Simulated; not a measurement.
Geometry (Å), basis def2-TZVPD:
```xyz
2

Cl     0.00000     0.00000    -0.47383
O      0.00000     0.00000     1.00689
```

Output of a run of the program:

```
Functional definition: B2GP-PLYP
integrals: 0.04 GiB planned
524 factors; integrals over basis functions are off by at most 7.8e-4 eV
mean field: 0.25 GiB planned
mean field evaluation 1: about -14537.5339 eV, gradient 4.7e1 eV
mean field evaluation 2: about -14537.6957 eV, gradient 4.7e1 eV
mean field evaluation 4: about -14545.7831 eV, gradient 4.1e0 eV
mean field evaluation 8: about -14546.0293 eV, gradient 4.9e-1 eV
mean field evaluation 16: about -14546.0393 eV, gradient 6.5e-4 eV
mean field -14546.03928218 eV, -534.5570839604 hartree, gradient 7.9e-6 eV, S^2 2.033285; 0 other end points of the search recorded, 0 dependent functions left out
6 core orbitals not correlated
reference -14546.03934947 eV, -534.5570864334 hartree; 7, 5 occupied and 73, 75 virtual orbitals, 524 factors
second order -12.21211924 eV of doubles, -0.00000000 eV of singles
Total energy: -14550.43571240 eV, -534.7186497911 hartree
```

Task: Write an input that produces this run.

Result: This is not unique; one that fits is 
Input:
```yaml
crystal:
  periodic: [false, false, false]
  atoms:
    - {symbol: Cl, position_ang: [-0.00000000, -0.00000000, -0.47382943]}
    - {symbol: O, position_ang: [0.00000000, 0.00000000, 1.00688754]}
basis:
  gaussian:
    orbitals: def2-TZVPD
hamiltonian:
  xc: {name: B2GP-PLYP}
total_charge: 1
magnetization: {spin_polarized: true, initial_magnetization: 2}
correlation: {electrons: outside_noble_gas}
```
